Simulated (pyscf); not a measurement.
## Insertion: `[SiH2]` [singlet] + `[CH3][OH]` → `[OH][CH2][SiH3]`

Gas phase, singlet surface, charge 0. Bonds broken: C4–H6. Bonds formed: Si1–C4, Si1–H6. Single points on ωB97X-D3(BJ)/def2-SVP structures (PySCF, gas phase). Correlated levels are frozen-core, on RHF or UHF. ΔMP2 is the change of the MP2 total energy from the triple- to the quadruple-zeta basis.

Transition state (Å):

```xyz
9

Si     1.4005    -0.4322     0.0749
H      1.8514     0.0596    -1.2710
H      2.4430     0.0616     1.0370
C     -0.9588    -0.3152     1.2301
O     -0.0247     0.6186     0.4355
H      0.2728    -1.4360     0.5924
H     -0.8639     0.0096     2.2821
H     -1.9696    -0.0784     0.8559
H     -0.0006     1.5578     0.6659
```

One imaginary mode, 1079i cm⁻¹; descent along it reached the two sides named, in the forms told below.

```json
[
 {"bond": "C4–H6", "change": "breaks", "reactant side (Å)": "1.098", "saddle": "1.783", "product side": "2.8"},
 {"bond": "Si1–C4", "change": "forms", "reactant side (Å)": "3.0", "saddle": "2.6", "product side": "1.913"},
 {"bond": "Si1–H6", "change": "forms", "reactant side (Å)": "3.0", "saddle": "1.596", "product side": "1.490"}
]
```

Electronic energies relative to the separated reactants (kJ/mol):

| level | barrier | reaction energy | reverse barrier |
|---|---|---|---|
| ωB97X-D3(BJ)/def2-TZVP | 106.3 | -235.6 | 341.9 |
| PBE/def2-TZVP | 83.9 | -216.4 | 300.3 |
| r²SCAN/def2-TZVP | 78.2 | -236.4 | 314.5 |
| B3LYP-D3(BJ)/def2-TZVP | 102.1 | -214.8 | 316.9 |
| PBE0-D3(BJ)/def2-TZVP | 94.5 | -229.5 | 324.1 |
| M06-2X/def2-TZVP | 111.4 | -215.3 | 326.7 |
| ωB97M-D3(BJ)/def2-TZVP | 116.1 | -212.7 | 328.8 |
| HF/def2-TZVP | 181.2 | -198.1 | 379.3 |
| MP2/def2-QZVPP | 103.8 | -233.4 | 337.2 |
| CCSD/def2-TZVPP | 135.9 | -206.4 | 342.3 |
| CCSD(T)/def2-TZVPP | 121.6 | -210.8 | 332.4 |
| CCSD(T)/def2-TZVPP + ΔMP2(QZVPP) | 117.1 | -214.9 | 332.0 |

With CCSD(T)/def2-TZVPP + ΔMP2(QZVPP) energies and thermal terms (ideal gas, 1 atm, RRHO with modes under 100 cm⁻¹ raised to 100, one conformer, R ln 2 for chiral ones without a mode under 150 cm⁻¹), in kJ/mol:

```
T (K)    ΔH‡    ΔG‡      ΔH      ΔG
-----  -----  -----  ------  ------
298    108.5  154.3  -211.0  -165.4
600    111.2  199.9  -208.3  -120.0
900    115.3  243.3  -203.5   -76.8
1200   119.2  285.4  -198.3   -35.4
```

On the reactant side the descent ends in an adduct with a O–Si contact, 99.1 kJ/mol under the separated species and 205.4 kJ/mol under the saddle at ωB97X-D3(BJ)/def2-TZVP. The same reactants have a lower exit, to H₃C–O–SiH₃ (barrier +9.7 kJ/mol at ωB97M-D3(BJ), against +116.1 kJ/mol here). HO–CH₂–SiH₃ lies 204.6 kJ/mol over its isomer H₃C–SiH₂–OH (electronic energy, ωB97M-D3(BJ)). One saddle was located; it need not be the lowest between these sides. The CCSD(T) − MP2 part came from the unnamed code, without density fitting, on the same reference.
